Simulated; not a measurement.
Input file:

```yaml
crystal:
  periodic: [false, false, false]
  atoms:
    - {symbol: Si, position_ang: [-0.025995, 0.826014, 1.739012]}
    - {symbol: Ge, position_ang: [0.007166, -0.650241, 0.000000]}
    - {symbol: Si, position_ang: [-0.025995, 0.826015, -1.739011]}
    - {symbol: H, position_ang: [0.932233, 0.828877, 0.000000]}
basis:
  gaussian: {orbitals: 6-31G}
total_charge: 1
magnetization: {spin_polarized: false, initial_magnetization: 2}
correlation: {active_space: {window: {electrons: 4, orbitals: 3}, states: [{multiplicity: 3, weights: [1, 1, 1, 1]}], root: 0}}
output: {forces: true}
```

```sh
$ dft run in.yaml --threads 1 --pin off --events-out ev --progress --plain --max-ram 2393MiB
```

Output:

```
1048 factors; integrals over basis functions are off by at most 1.8e-7 eV
mean field evaluation 1: about -72189.4475 eV, gradient 5.6e0 eV
mean field evaluation 2: about -72189.5542 eV, gradient 5.7e0 eV
mean field evaluation 4: about -72189.8718 eV, gradient 1.5e0 eV
mean field evaluation 8: about -72189.9243 eV, gradient 3.2e-1 eV
mean field evaluation 16: about -72189.9385 eV, gradient 9.6e-2 eV
mean field evaluation 32: about -72189.9407 eV, gradient 1.0e-4 eV
mean field evaluation 64: about -72189.5454 eV, gradient 5.6e0 eV
mean field evaluation 96: about -72190.6853 eV, gradient 3.9e-1 eV
mean field evaluation 128: about -72189.9403 eV, gradient 1.3e-1 eV
mean field evaluation 160: about -72190.0657 eV, gradient 8.2e-1 eV
mean field evaluation 192: about -72190.6277 eV, gradient 5.7e-1 eV
mean field evaluation 224: about -72190.6901 eV, gradient 7.0e-2 eV
mean field evaluation 256: about -72190.3664 eV, gradient 1.6e0 eV
mean field evaluation 288: about -72189.7770 eV, gradient 6.1e-1 eV
mean field evaluation 320: about -72189.8123 eV, gradient 4.6e-1 eV
mean field -72190.71615541 eV, -2652.9598860866 hartree, gradient 2.1e-6 eV, S^2 2.000000; 21 other end points of the search recorded, 0 dependent functions left out
reference -72190.71615541 eV, -2652.9598860866 hartree; 31, 29 occupied and 26, 28 virtual orbitals, 1048 factors
Error: 4 states are sought, and the space of determinants holds 3 states of this symmetry and spin
```

The run gave no result to rely on (stopped by an error).

Ran on 1 thread of Arm Neoverse V2, shared host: 11 s wall, 0.28 GiB peak host memory.
